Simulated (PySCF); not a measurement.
PySCF input:

```python
from pyscf import gto, scf, mp, cc as ccmod

mol = gto.M(
    atom='''
    B     0.00000000    0.00000000    0.00000000
    ''',
    basis='cc-pvdz',
    charge=0,
    spin=1,
    symmetry='D2h',
    verbose=4,
)

mf = scf.UHF(mol)
mf.conv_tol = 1e-10
mf.max_cycle = 100
mf.kernel()
mp2 = mp.MP2(mf, frozen=1).run()
cc = ccmod.CCSD(mf, frozen=1)
cc.max_cycle = 100
cc.kernel()
et = cc.ccsd_t()
print(f'E(CCSD(T)) = {cc.e_tot + et:.9f}')
```

Question: What final total energy does it print?

Answer: -24.58941 Eh (CCSD(T)/cc-pVDZ).
